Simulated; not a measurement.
Input (RI-MP2/aug-cc-pVQZ):
A basis named .json is the Basis Set Exchange file of that set.

Input:
```yaml
crystal:
  periodic: [false, false, false]
  atoms:
    - {symbol: O, position_ang: [-1.05613991, -0.38056162, -0.01204272]}
    - {symbol: C, position_ang: [0.01219483, 0.60892406, -0.01345114]}
    - {symbol: O, position_ang: [1.11918472, 0.07877032, 0.02005673]}
    - {symbol: H, position_ang: [-0.57752748, -1.23921390, 0.01659471]}
basis:
  gaussian:
    orbitals: aug-cc-pVQZ
    fitting: {mean_field: def2-universal-jkfit, correlation: aug-cc-pVQZ-RIFIT.json}
total_charge: -1
magnetization: {spin_polarized: false}
correlation: {method: mp2, electrons: outside_noble_gas}
```

Output:

```
Functional definition: HF
integrals: 0.24 GiB planned
247 factors; integrals over basis functions are off by at most 2.5e0 eV
mean field: 0.59 GiB planned
mean field evaluation 1: about -5120.4164 eV, gradient 2.4e1 eV
mean field evaluation 2: about -5121.5767 eV, gradient 1.2e1 eV
mean field evaluation 4: about -5121.8781 eV, gradient 1.4e0 eV
mean field evaluation 8: about -5121.8869 eV, gradient 2.3e-6 eV
mean field -5121.88685474 eV, -188.2258701719 hartree, gradient 2.3e-6 eV, S^2 0.000000; 0 other end points of the search recorded, 0 dependent functions left out
3 core orbitals not correlated
584 factors; their error is unknown
reference -5121.88685474 eV, -188.2258701719 hartree; 9, 9 occupied and 274, 274 virtual orbitals, 584 factors
second order -19.01676991 eV of doubles, -0.00000000 eV of singles
Total energy: -5140.90362464 eV, -188.9247235760 hartree
```

It need not be the lowest isomer of its formula. Whether it binds its extra electron was not tested at this geometry.
